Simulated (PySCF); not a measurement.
**Core-level binding energies of 2-methoxyethanol**

Species: 2-methoxyethanol, C₃H₈O₂.
SMILES with atom numbers: `[CH3:1][O:2][CH2:3][CH2:4][OH:5]`

Method: delta-SCF UKS SCAN, pcX-2 on the ionised atom, pcseg-1 elsewhere, spin-free X2C in PySCF. Vertical ΔSCF values, vacuum level as zero.

Question: What binding energy does each computed site have?

Answer: 
| atom(s) | bonded to | level | binding energy (eV) | above the level's lowest (eV) | count |
| --- | --- | --- | --- | --- | --- |
| C3 | O, C and 2 H | C 1s | 292.15 | 0.00 | 1 |
| C4 | O, C and 2 H | C 1s | 292.17 | +0.02 | 1 |
| C1 | O and 3 H | C 1s | 292.36 | +0.21 | 1 |
| O5 | C and H | O 1s | 538.54 | 0.00 | 1 |
| O2 | 2 C | O 1s | 538.61 | +0.07 | 1 |

The 3 C 1s values lie within 0.21 eV of each other; Gaussian lines of 0.5 eV full width would blend them into one maximum.

The 2 O 1s values lie within 0.07 eV of each other; Gaussian lines of 0.5 eV full width would blend them into one maximum.

Question: What is the longest wavelength that can ionise C 1s of C4 vertically?

Answer: λ = hc/E = 12398.42 eV Å / 292.17 eV = 42.436 Å.

One conformer (not necessarily the lowest) at the GFN2-xTB geometry, without solvent, vibrations or thermal averaging.

The values belong to the conformer `[CH3:1][O:2][CH2:3][CH2:4][OH:5]`: C1–O2–C3–C4 180°, O2–C3–C4–O5 -63°, H–O5–C4–C3 51°.

Cost: the PySCF run behind this (13 atoms in its input) took 34 s of wall time on one thread (processor not recorded).
